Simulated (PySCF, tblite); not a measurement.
# CH₅B: Lewis adducts, part 2 of 4

tblite 0.8.0 and PySCF 2.14.0. Atoms count from 0. Earlier steps stand in the parts before.

## 14. Single point (CH5B): wB97X-D3(BJ)/ma-def2-TZVP in dichloromethane

Geometry: PBE0-D3(BJ)/ma-def2-SVP.

The job: settings as JSON, then the geometry in Å.

```
{"job": {"kind": "sp", "xc": "wB97X", "basis": "ma-def2-TZVP", "d3": "d3bj", "grid": 2, "solvent": "dichloromethane"}, "charge": 0, "multiplicity": 1}
B      0.875429     0.099023     0.002737
C     -0.663660    -0.097801    -0.069609
H      1.609618    -0.827773     0.267030
H      1.371234     1.196110    -0.132871
H     -0.981726     0.061901     0.984094
H     -0.993622    -1.113790    -0.331547
H     -1.205629     0.651111    -0.665307
```

Standard output:

```text
final grid: 49280 points
cycle   1  E = -66.0134386533  dE = -7.230e-05  |g| = 3.184e-03  |ddm| = 3.552e-02
cycle   2  E = -66.0134459419  dE = -7.289e-06  |g| = 1.105e-03  |ddm| = 1.185e-02
cycle   3  E = -66.0134469816  dE = -1.040e-06  |g| = 5.609e-04  |ddm| = 5.109e-03
cycle   4  E = -66.0134470931  dE = -1.115e-07  |g| = 7.411e-05  |ddm| = 1.234e-03
cycle   5  E = -66.0134470963  dE = -3.226e-09  |g| = 1.881e-05  |ddm| = 1.673e-04
converged SCF energy = -66.0134470963
```

Run time: 1.1 s. Hardware: 1 thread of Intel Xeon Platinum 8488C, shared host.

## 15. Relaxing the molecule with GFN2-xTB

This step treats CH5BF−, `C[BH2-]F`.

The job: settings as JSON, then the geometry in Å.

```
{"job": {"kind": "relax", "xc": "GFN2-xTB", "basis": "xTB"}, "charge": -1, "multiplicity": 1}
B      0.891700     0.092900    -0.002500
C     -0.674400    -0.089100    -0.092600
H      1.627100    -0.835400     0.270200
H      1.368700     1.210700    -0.153500
H     -0.985000     0.058100     0.995400
H     -1.004600    -1.115500    -0.340300
H     -1.205200     0.656900    -0.676300
F      1.084300    -0.201600    -1.426500
```

Standard output:

```text
step      E/eV     max force
  0    -295.37938    4.028
  1    -295.91022    2.696
  2    -296.38465    1.986
  3    -296.53318    1.107
  4    -296.56571    0.446
  5    -296.58174    0.420
  6    -296.59063    0.393
  7    -296.59686    0.250
  8    -296.60041    0.206
  9    -296.60414    0.245
 10    -296.60857    0.231
 11    -296.61243    0.192
 12    -296.61515    0.142
 13    -296.61742    0.128
 14    -296.61888    0.106
 15    -296.61954    0.058
 16    -296.61976    0.034
 17    -296.61983    0.021
 18    -296.61986    0.020
 19    -296.61990    0.021
 20    -296.61993    0.018
 21    -296.61994    0.009
```

Relaxation path:

```tsv
step	energy from step 0 (eV)	largest force (eV/Å)
0	0.0000	4.0278
1	-0.5308	2.6965
2	-1.0053	1.9864
3	-1.1538	1.1069
4	-1.1863	0.4458
5	-1.2024	0.4200
6	-1.2112	0.3928
7	-1.2175	0.2501
8	-1.2210	0.2064
9	-1.2248	0.2452
10	-1.2292	0.2312
11	-1.2330	0.1917
12	-1.2358	0.1422
13	-1.2380	0.1279
14	-1.2395	0.1059
15	-1.2402	0.0583
16	-1.2404	0.0344
17	-1.2404	0.0210
18	-1.2405	0.0204
19	-1.2405	0.0208
20	-1.2405	0.0178
21	-1.2406	0.0088
```

Distances of close pairs at the start and the end, largest changes first:

```tsv
bond	before (Å)	after (Å)	change (Å)
B0–C1	1.579	1.647	+0.068
C1–H4	1.141	1.094	-0.047
C1–H5	1.106	1.093	-0.013
B0–F7	1.467	1.454	-0.012
B0–H2	1.215	1.227	+0.012
C1–H6	1.086	1.093	+0.007
B0–H3	1.225	1.227	+0.003
```

The end geometry stands in the next job.

## 16. Vibrational analysis with GFN2-xTB

The job: settings as JSON, then the geometry in Å.

```
{"job": {"kind": "ir", "xc": "GFN2-xTB", "basis": "xTB"}, "charge": -1, "multiplicity": 1}
B      0.936075     0.049222    -0.256203
C     -0.688952    -0.091945    -0.028336
H      1.549158    -0.771977     0.419369
H      1.320867     1.187270    -0.004711
H     -0.955744     0.074845     1.019411
H     -1.055318    -1.085021    -0.300562
H     -1.252477     0.630995    -0.623652
F      1.249034    -0.216379    -1.651418
```

Standard output:

```text
mode    cm-1     km/mol
  1     160.3      0.95
  2     327.5      1.07
  3     659.8      5.92
  4     705.7     42.21
  5     820.1     39.03
  6     896.3     59.77
  7     968.9    115.76
  8    1042.6     12.39
  9    1141.6    366.42
 10    1240.1    216.60
 11    1367.6      0.40
 12    1547.2      7.48
 13    1552.3      5.85
 14    2070.3    681.03
 15    2166.0    384.45
 16    2934.8    222.47
 17    2941.9    209.10
 18    2963.5     70.33
ZPE 152.564  H(298)-E 166.433  G(298)-E 85.076 kJ/mol  S 272.87 J/(mol K)
```

Which atoms move in the most intense modes:

```tsv
cm⁻¹	km/mol	atoms
969	115.8	H2 27 %, H3 27 %, B0 25 %
1142	366.4	H2 36 %, H3 35 %, B0 23 %
1240	216.6	H3 45 %, H2 45 %
2070	681.0	H2 46 %, H3 45 %
2166	384.4	H3 49 %, H2 48 %
2935	222.5	H4 78 %
2942	209.1	H6 46 %, H5 45 %
2964	70.3	H5 43 %, H6 39 %, H4 16 %
```

## 17. Geometry optimisation at PBE0-D3(BJ)/ma-def2-SVP

This step treats CH5BF−, `C[BH2-]F`.

The job, as its differences from that of step 16:

```diff
@@ -1,2 +1,2 @@
-{"job": {"kind": "ir", "xc": "GFN2-xTB", "basis": "xTB"}, "charge": -1, "multiplicity": 1}
+{"job": {"xc": "PBE0", "basis": "ma-def2-SVP", "d3": "d3bj", "grid": 1, "kind": "geom"}, "charge": -1, "multiplicity": 1}
 B      0.936075     0.049222    -0.256203
```

Standard output:

```text
step   0  E = -165.58099954  max force = 0.011949
step   1  E = -165.58250320  max force = 0.002922
step   2  E = -165.58254127  max force = 0.000264
step   3  E = -165.58254808  max force = 0.000700
step   4  E = -165.58255270  max force = 0.000616
step   5  E = -165.58255797  max force = 0.000197
optimisation converged
```

Wall time 6.7 s (1 thread of Intel Xeon Platinum 8488C, shared host).

Along the way:

```tsv
step	energy from step 0 (eV)	largest force component (eV/Å)
0	0.0000	0.6144
1	-0.0409	0.1503
2	-0.0420	0.0136
3	-0.0421	0.0360
4	-0.0423	0.0317
5	-0.0424	0.0101
```

Distances of close pairs at the start and the end, largest changes first:

```tsv
bond	before (Å)	after (Å)	change (Å)
B0–H2	1.227	1.260	+0.033
B0–H3	1.227	1.260	+0.033
C1–H6	1.093	1.108	+0.015
C1–H5	1.093	1.108	+0.015
C1–H4	1.094	1.107	+0.014
B0–F7	1.454	1.467	+0.013
B0–C1	1.647	1.636	-0.011
```

The next job starts from the end point, and lists it.

```tsv
at the end point	value
point group (found at 0.08 Å tolerance)	Cs
rotational constants (GHz, main isotopes)	31.956, 8.233, 7.245
```

## 18. Single point (CH5BF−): wB97X-D3(BJ)/ma-def2-TZVP

Geometry: PBE0-D3(BJ)/ma-def2-SVP.

The job: settings as JSON, then the geometry in Å.

```
{"job": {"kind": "sp", "xc": "wB97X", "basis": "ma-def2-TZVP", "d3": "d3bj", "grid": 2}, "charge": -1, "multiplicity": 1}
B      0.920393     0.086508    -0.302148
C     -0.671584    -0.138322     0.001775
H      1.614543    -0.748176     0.338304
H      1.272954     1.249896     0.030674
H     -0.899287     0.002651     1.076397
H     -1.006182    -1.158171    -0.273085
H     -1.303354     0.575361    -0.563202
F      1.172978    -0.091179    -1.736508
```

Standard output:

```text
coarse grid: 6360 points
cycle   1  E = -165.9333409260  dE = -1.134e-01  |g| = 6.120e-01  |ddm| = 1.664e+00
cycle   2  E = -165.9412331243  dE = -7.892e-03  |g| = 7.222e-01  |ddm| = 7.125e-01
cycle   3  E = -166.0142985851  dE = -7.307e-02  |g| = 5.116e-02  |ddm| = 2.928e-01
cycle   4  E = -166.0149128770  dE = -6.143e-04  |g| = 2.561e-02  |ddm| = 5.756e-02
cycle   5  E = -166.0150809928  dE = -1.681e-04  |g| = 4.155e-03  |ddm| = 2.566e-02
cycle   6  E = -166.0150868829  dE = -5.890e-06  |g| = 1.164e-03  |ddm| = 7.990e-03
final grid: 60880 points
cycle   7  E = -166.0115655427  dE = -4.383e-05  |g| = 6.087e-03  |ddm| = 3.049e-02
cycle   8  E = -166.0115653996  dE =  1.431e-07  |g| = 6.414e-03  |ddm| = 5.672e-03
cycle   9  E = -166.0115707572  dE = -5.358e-06  |g| = 3.941e-04  |ddm| = 2.309e-03
cycle  10  E = -166.0115707895  dE = -3.233e-08  |g| = 1.834e-04  |ddm| = 4.206e-04
cycle  11  E = -166.0115707990  dE = -9.497e-09  |g| = 2.841e-05  |ddm| = 1.650e-04
converged SCF energy = -166.0115707990
```

Run time: 2.5 s. Hardware: 1 thread of Intel Xeon Platinum 8488C, shared host; peak memory 0.54 GiB.

## 19. Single point (CH5BF−): wB97X-D3(BJ)/ma-def2-TZVP in dichloromethane

Geometry: PBE0-D3(BJ)/ma-def2-SVP.

The job, as its differences from that of step 18:

```diff
@@ -1,2 +1,2 @@
-{"job": {"kind": "sp", "xc": "wB97X", "basis": "ma-def2-TZVP", "d3": "d3bj", "grid": 2}, "charge": -1, "multiplicity": 1}
+{"job": {"kind": "sp", "xc": "wB97X", "basis": "ma-def2-TZVP", "d3": "d3bj", "grid": 2, "solvent": "dichloromethane"}, "charge": -1, "multiplicity": 1}
 B      0.920393     0.086508    -0.302148
```

Standard output:

```text
final grid: 60880 points
cycle   1  E = -166.0967147621  dE = -1.119e-03  |g| = 1.704e-02  |ddm| = 1.423e-01
cycle   2  E = -166.0968308344  dE = -1.161e-04  |g| = 1.015e-02  |ddm| = 4.816e-02
cycle   3  E = -166.0968567840  dE = -2.595e-05  |g| = 3.624e-03  |ddm| = 1.163e-02
cycle   4  E = -166.0968622910  dE = -5.507e-06  |g| = 1.624e-03  |ddm| = 1.053e-02
cycle   5  E = -166.0968630940  dE = -8.031e-07  |g| = 2.600e-04  |ddm| = 3.456e-03
cycle   6  E = -166.0968631326  dE = -3.858e-08  |g| = 1.070e-04  |ddm| = 7.102e-04
cycle   7  E = -166.0968631389  dE = -6.243e-09  |g| = 1.632e-05  |ddm| = 3.240e-04
converged SCF energy = -166.0968631389
```

Wall time 2.5 s (1 thread of Intel Xeon Platinum 8488C, shared host); peak memory 0.57 GiB.

## 20. Relaxing the molecule with GFN2-xTB

This step treats C4H11BO, `C[BH2-][O+]=C(C)C`.

The job: settings as JSON, then the geometry in Å.

```
{"job": {"kind": "relax", "xc": "GFN2-xTB", "basis": "xTB"}, "charge": 0, "multiplicity": 1}
B      0.891700     0.092900    -0.002500
C     -0.674400    -0.089100    -0.092600
H      1.627100    -0.835400     0.270200
H      1.368700     1.210700    -0.153500
H     -0.985000     0.058100     0.995400
H     -1.004600    -1.115500    -0.340300
H     -1.205200     0.656900    -0.676300
O      1.096900    -0.221300    -1.518000
C      1.255800    -0.490100    -2.695700
C      0.072800    -0.642400    -3.635800
C      2.616400    -0.666800    -3.291300
H     -0.049300    -1.715800    -3.881800
H      0.254600    -0.114900    -4.576000
H     -0.833600    -0.273700    -3.184900
H      2.843800     0.210900    -3.939600
H      3.368300    -0.711200    -2.465400
H      2.673700    -1.560400    -3.908500
```

Standard output:

```text
step      E/eV     max force
  0    -528.38242    3.726
  1    -528.70958    2.279
  2    -528.87995    2.280
  3    -529.03777    0.983
  4    -529.10610    0.461
  5    -529.12808    0.482
  6    -529.17005    0.713
  7    -529.19842    0.639
  8    -529.22288    0.312
  9    -529.24074    0.314
 10    -529.25784    0.365
 11    -529.27254    0.330
 12    -529.28774    0.268
 13    -529.30520    0.384
 14    -529.32415    0.428
 15    -529.34384    0.386
 16    -529.36321    0.333
 17    -529.38012    0.287
 18    -529.39620    0.282
 19    -529.40869    0.250
 20    -529.41518    0.217
 21    -529.42006    0.228
 22    -529.42509    0.252
 23    -529.43048    0.228
 24    -529.43699    0.228
 25    -529.44387    0.204
 26    -529.45065    0.228
 27    -529.45816    0.251
 28    -529.46721    0.246
 29    -529.47769    0.281
 30    -529.48901    0.332
 31    -529.50036    0.434
 32    -529.51023    0.413
 33    -529.51723    0.265
 34    -529.52294    0.281
 35    -529.52756    0.242
 36    -529.53056    0.156
 37    -529.53262    0.104
 38    -529.53425    0.125
 39    -529.53577    0.123
 40    -529.53667    0.072
 41    -529.53711    0.042
 42    -529.53738    0.035
 43    -529.53762    0.042
 44    -529.53780    0.031
 45    -529.53794    0.028
 46    -529.53807    0.031
 47    -529.53823    0.041
 48    -529.53841    0.041
 49    -529.53856    0.028
 50    -529.53869    0.026
 51    -529.53884    0.035
 52    -529.53901    0.041
 53    -529.53916    0.029
 54    -529.53926    0.028
 55    -529.53932    0.016
 56    -529.53936    0.019
 57    -529.53941    0.022
 58    -529.53948    0.029
 59    -529.53954    0.029
 60    -529.53960    0.020
 61    -529.53965    0.023
 62    -529.53972    0.024
 63    -529.53981    0.033
 64    -529.53990    0.028
 65    -529.53998    0.019
 66    -529.54004    0.024
 67    -529.54011    0.027
 68    -529.54021    0.029
 69    -529.54032    0.023
 70    -529.54039    0.021
 71    -529.54045    0.025
 72    -529.54050    0.025
 73    -529.54058    0.023
 74    -529.54069    0.027
 75    -529.54082    0.026
 76    -529.54092    0.022
 77    -529.54100    0.020
 78    -529.54107    0.020
 79    -529.54113    0.023
 80    -529.54121    0.028
 81    -529.54132    0.032
 82    -529.54150    0.040
 83    -529.54175    0.041
 84    -529.54203    0.042
 85    -529.54230    0.050
 86    -529.54263    0.054
 87    -529.54306    0.065
 88    -529.54347    0.088
 89    -529.54342    0.121
 90    -529.54431    0.061
 91    -529.54460    0.049
 92    -529.54488    0.054
 93    -529.54505    0.043
 94    -529.54521    0.042
 95    -529.54535    0.031
 96    -529.54546    0.024
 97    -529.54559    0.024
 98    -529.54568    0.025
 99    -529.54579    0.024
100    -529.54591    0.038
101    -529.54610    0.030
102    -529.54635    0.026
103    -529.54650    0.028
104    -529.54654    0.052
105    -529.54678    0.027
106    -529.54695    0.027
107    -529.54693    0.099
108    -529.54732    0.044
109    -529.54743    0.029
110    -529.54746    0.053
111    -529.54760    0.016
112    -529.54764    0.016
113    -529.54775    0.015
114    -529.54778    0.014
115    -529.54784    0.016
116    -529.54787    0.016
117    -529.54789    0.009
```

Along the way: (not every step is listed)

```tsv
step	energy from step 0 (eV)	largest force (eV/Å)
0	0.0000	3.7258
1	-0.3272	2.2792
2	-0.4975	2.2797
3	-0.6553	0.9832
4	-0.7237	0.4611
5	-0.7457	0.4819
6	-0.7876	0.7131
7	-0.8160	0.6391
8	-0.8405	0.3123
18	-1.0138	0.2817
28	-1.0848	0.2456
38	-1.1518	0.1246
48	-1.1560	0.0409
58	-1.1571	0.0286
68	-1.1578	0.0293
78	-1.1586	0.0199
88	-1.1610	0.0880
98	-1.1633	0.0246
108	-1.1649	0.0444
112	-1.1652	0.0161
113	-1.1653	0.0153
114	-1.1654	0.0137
115	-1.1654	0.0155
116	-1.1654	0.0165
117	-1.1655	0.0090
```

Distances of close pairs at the start and the end, largest changes first:

```tsv
bond	before (Å)	after (Å)	change (Å)
C1–H4	1.141	1.089	-0.052
B0–C1	1.579	1.625	+0.046
B0–O7	1.561	1.525	-0.036
C10–H15	1.118	1.087	-0.031
B0–H3	1.225	1.196	-0.029
C10–H14	1.115	1.089	-0.025
C8–C9	1.519	1.496	-0.022
C9–H11	1.108	1.090	-0.018
```

The end geometry stands in the next job.

## 21. Harmonic vibrations with GFN2-xTB

The job: settings as JSON, then the geometry in Å.

```
{"job": {"kind": "ir", "xc": "GFN2-xTB", "basis": "xTB"}, "charge": 0, "multiplicity": 1}
B      0.848835    -0.063711    -0.165112
C     -0.770637    -0.056871    -0.299243
H      1.263528    -0.983449     0.479330
H      1.290892     0.959252     0.269409
H     -1.190118     0.033708     0.701112
H     -1.189312    -0.967345    -0.726606
H     -1.157630     0.789635    -0.866876
O      1.669034    -0.226873    -1.440328
C      1.473249    -0.458109    -2.632351
C      0.140615    -0.678656    -3.276447
C      2.665632    -0.559412    -3.541359
H     -0.227116    -1.666729    -3.000613
H      0.215686    -0.621973    -4.358447
H     -0.581981     0.045407    -2.912935
H      2.617996     0.219988    -4.300620
H      3.586185    -0.450745    -2.974072
H      2.662781    -1.521322    -4.051434
```

Standard output:

```text
mode    cm-1     km/mol
  1      30.7      0.48
  2      80.8      0.47
  3     141.1      1.03
  4     176.9      0.03
  5     196.3      0.07
  6     270.4      0.17
  7     282.2      0.89
  8     361.0      5.77
  9     462.0      0.16
 10     509.4      3.17
 11     614.6     27.43
 12     641.0      0.17
 13     829.5      4.72
 14     851.1     37.43
 15     884.0      4.05
 16     930.4     20.35
 17     934.5     21.92
 18     970.4      6.56
 19    1027.8      4.07
 20    1047.4     15.92
 21    1052.8     22.39
 22    1092.8    166.50
 23    1185.5     49.15
 24    1228.2    162.72
 25    1371.6     52.80
 26    1377.3     16.89
 27    1400.6      5.67
 28    1439.1      7.32
 29    1448.8     12.09
 30    1453.1      6.43
 31    1458.4      7.66
 32    1541.2      0.79
 33    1551.3      0.58
 34    1626.7     21.98
 35    2377.3    156.11
 36    2409.8    216.91
 37    2987.3     89.15
 38    2998.5     63.66
 39    3010.8      6.65
 40    3013.0     11.80
 41    3024.1      7.73
 42    3028.5     47.40
 43    3054.8      8.07
 44    3059.9     13.23
 45    3068.8      1.53
ZPE 373.842  H(298)-E 399.575  G(298)-E 288.892 kJ/mol  S 371.23 J/(mol K)
```

The strongest bands and the atoms that carry them (share of the mass-weighted mode):

```tsv
cm⁻¹	km/mol	atoms
1093	166.5	H3 31 %, H2 20 %
1186	49.1	H3 43 %, H2 38 %, B0 12 %
1228	162.7	C8 62 %
1372	52.8	H11 25 %, H13 24 %, H12 16 %, C9 16 %
2377	156.1	H2 69 %, H3 22 %
2410	216.9	H3 71 %, H2 25 %
2987	89.2	H6 88 %
2998	63.7	H5 79 %
```

## 22. Relaxing the molecule at PBE0-D3(BJ)/ma-def2-SVP

This step treats C4H11BO, `C[BH2-][O+]=C(C)C`.

The job, as its differences from that of step 21:

```diff
@@ -1,2 +1,2 @@
-{"job": {"kind": "ir", "xc": "GFN2-xTB", "basis": "xTB"}, "charge": 0, "multiplicity": 1}
+{"job": {"xc": "PBE0", "basis": "ma-def2-SVP", "d3": "d3bj", "grid": 1, "kind": "geom"}, "charge": 0, "multiplicity": 1}
 B      0.848835    -0.063711    -0.165112
```

Standard output:

```text
step   0  E = -258.61594419  max force = 0.022795
step   1  E = -258.61996797  max force = 0.004011
step   2  E = -258.62007211  max force = 0.000384
step   3  E = -258.62010807  max force = 0.000781
step   4  E = -258.62029249  max force = 0.003045
step   5  E = -258.62052723  max force = 0.004259
step   6  E = -258.62098598  max force = 0.005729
step   7  E = -258.62019041  max force = 0.012369
step   8  E = -258.62273038  max force = 0.005900
step   9  E = -258.62260667  max force = 0.006583
step  10  E = -258.62388672  max force = 0.001372
step  11  E = -258.62452247  max force = 0.001372
step  12  E = -258.62482603  max force = 0.001861
step  13  E = -258.62513262  max force = 0.002403
step  14  E = -258.62529603  max force = 0.001511
step  15  E = -258.62536480  max force = 0.000546
step  16  E = -258.62537379  max force = 0.000176
optimisation converged
```

Run time: 2.5 min. Hardware: 1 thread of Intel Xeon Platinum 8488C, shared host; peak memory 0.67 GiB.

The steps of the relaxation: (the energy doesn't fall at every step)

```tsv
step	energy from step 0 (eV)	largest force component (eV/Å)
0	0.0000	1.1722
1	-0.1095	0.2063
2	-0.1123	0.0197
3	-0.1133	0.0402
4	-0.1183	0.1566
5	-0.1247	0.2190
6	-0.1372	0.2946
7	-0.1155	0.6360
8	-0.1847	0.3034
9	-0.1813	0.3385
10	-0.2161	0.0706
11	-0.2334	0.0706
12	-0.2417	0.0957
13	-0.2500	0.1236
14	-0.2545	0.0777
15	-0.2563	0.0281
16	-0.2566	0.0091
```

Close pairs (by a distance rule), those that changed most:

```tsv
bond	before (Å)	after (Å)	change (Å)
B0–O7	1.525	1.621	+0.096
B0–H2	1.197	1.229	+0.032
B0–H3	1.196	1.221	+0.025
C1–H5	1.089	1.105	+0.016
B0–C1	1.625	1.610	-0.015
C9–H13	1.086	1.100	+0.015
C1–H4	1.089	1.103	+0.014
C8–C10	1.503	1.489	-0.014
```

The next job starts from the end point, and lists it.

```tsv
at the end point	value
point group (found at 0.08 Å tolerance)	C1
rotational constants (GHz, main isotopes)	6.096, 2.066, 1.822
dipole moment (D)	6.29
```

## 23. Single point (C4H11BO): wB97X-D3(BJ)/ma-def2-TZVP

Geometry: PBE0-D3(BJ)/ma-def2-SVP.

The job: settings as JSON, then the geometry in Å.

```
{"job": {"kind": "sp", "xc": "wB97X", "basis": "ma-def2-TZVP", "d3": "d3bj", "grid": 2}, "charge": 0, "multiplicity": 1}
B      0.564365     0.187775    -0.326700
C     -0.561708     1.229849    -0.814425
H      0.145627    -0.939144    -0.072774
H      1.312516     0.619948     0.536390
H     -1.235776     1.434953     0.034219
H     -1.200531     0.865684    -1.639516
H     -0.136198     2.199216    -1.124334
O      1.569974     0.001124    -1.584052
C      1.476341    -0.800488    -2.514645
C      0.368860    -1.790628    -2.604674
C      2.513912    -0.765670    -3.582290
H      0.367914    -2.409987    -1.694211
H      0.450113    -2.418076    -3.500097
H     -0.594810    -1.259475    -2.597216
H      2.031797    -0.549613    -4.549892
H      3.275891    -0.008134    -3.365412
H      2.979639    -1.759531    -3.679391
```

Standard output:

```text
coarse grid: 13336 points
cycle   1  E = -259.2377260392  dE =  7.259e-01  |g| = 7.022e-01  |ddm| = 2.733e+00
cycle   2  E = -259.1989219307  dE =  3.880e-02  |g| = 9.435e-01  |ddm| = 1.288e+00
cycle   3  E = -259.3532701192  dE = -1.543e-01  |g| = 7.380e-02  |ddm| = 5.920e-01
cycle   4  E = -259.3544427991  dE = -1.173e-03  |g| = 3.923e-02  |ddm| = 9.785e-02
cycle   5  E = -259.3547946927  dE = -3.519e-04  |g| = 5.841e-03  |ddm| = 4.449e-02
cycle   6  E = -259.3548109133  dE = -1.622e-05  |g| = 1.924e-03  |ddm| = 1.388e-02
cycle   7  E = -259.3548126770  dE = -1.764e-06  |g| = 6.350e-04  |ddm| = 6.195e-03
final grid: 126344 points
cycle   8  E = -259.3423522634  dE = -6.970e-05  |g| = 6.409e-03  |ddm| = 7.574e-02
cycle   9  E = -259.3423507715  dE =  1.492e-06  |g| = 7.347e-03  |ddm| = 1.143e-02
cycle  10  E = -259.3423595163  dE = -8.745e-06  |g| = 7.988e-04  |ddm| = 3.975e-03
cycle  11  E = -259.3423596350  dE = -1.186e-07  |g| = 2.493e-04  |ddm| = 1.228e-03
cycle  12  E = -259.3423596518  dE = -1.682e-08  |g| = 4.216e-05  |ddm| = 5.103e-04
cycle  13  E = -259.3423596524  dE = -6.105e-10  |g| = 1.330e-05  |ddm| = 1.131e-04
converged SCF energy = -259.3423596524
```

It took 20 s on 1 thread of Intel Xeon Platinum 8488C, shared host; peak memory 1.1 GiB.

(Part 2 of 4 ends here.)
